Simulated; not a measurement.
The same path of C4H5FS (11 atoms, charge 0, multiplicity 1) was run twice with different band settings. Lost on the way: C3–H9. Made: S4–H9.

Level of theory: RKS PBE0-D4/def2-SVP.

Relaxed end points:

```xyz
11
Properties=species:S:1:pos:R:3
C -1.015 -1.046 -0.347
C -0.097 -0.082 -0.148
C 0.374 0.715 -1.268
S 1.476 1.909 -1.179
C 0.463 0.200 1.215
F -0.085 -0.633 2.152
H -1.378 -1.652 0.486
H -1.414 -1.241 -1.346
H -0.079 0.454 -2.238
H 1.559 0.071 1.203
H 0.263 1.249 1.493
```

```xyz
11
Properties=species:S:1:pos:R:3
C -1.149 -1.256 -0.106
C -0.249 -0.248 -0.106
C 0.004 0.365 -1.404
S 1.164 1.581 -1.344
C 0.423 0.170 1.175
F -0.008 -0.567 2.246
H -1.408 -1.792 0.811
H -1.622 -1.535 -1.049
H 1.171 1.934 -2.657
H 1.518 0.053 1.081
H 0.220 1.238 1.374
```

Common settings: movable images 9; climbing image yes; spring 5.0 eV/Å²; optimiser quadratic models (default); start path through a guess of the saddle point; end points relaxed.

| run | force threshold | iteration limit |
| --- | --- | --- |
| 1 | 0.05 eV/Å | 56 |
| 2 | 0.2 eV/Å | 60 |

(1) What does each run give, and how far can it be trusted?

## Answers

(1) Run 1: converged after 9 iterations, highest image 3.440 eV above the first end. A vibrational analysis at the climbing image gives one clearly imaginary mode, 1663i cm⁻¹: a first-order saddle point.
Run 2: converged after 8 iterations, highest image 3.440 eV above the first end. The threshold of 0.2 eV/Å is loose, so the images may lie well off the minimum-energy path. Another band between the same ends (9 images) ends at a top of the same energy, where a vibrational analysis finds 1 clearly imaginary mode.
The orbitals stay closed-shell, which can raise the energy where a bond breaks towards radicals; this wasn't checked here.

Wall time of the runs: PBE0-D4/def2-SVP relaxation (2 runs, 11 atoms), 29 to 42 s each; PBE0-D4/def2-SVP vibrational analysis, 2.3 min; PBE0-D4/def2-SVP path search (2 runs, 11 atoms), 4.2 to 4.6 min each. They ran on 2 threads of Arm Neoverse V1. Launch command: `dft run input.yaml --threads 2 --pin off --max-ram 3072MiB --backend cpu --events-out ev --progress --plain --runs-dir out`. The times give a sense of scale, and aren't a controlled comparison. The hosts were shared, so the times are rough. The program was a development build.
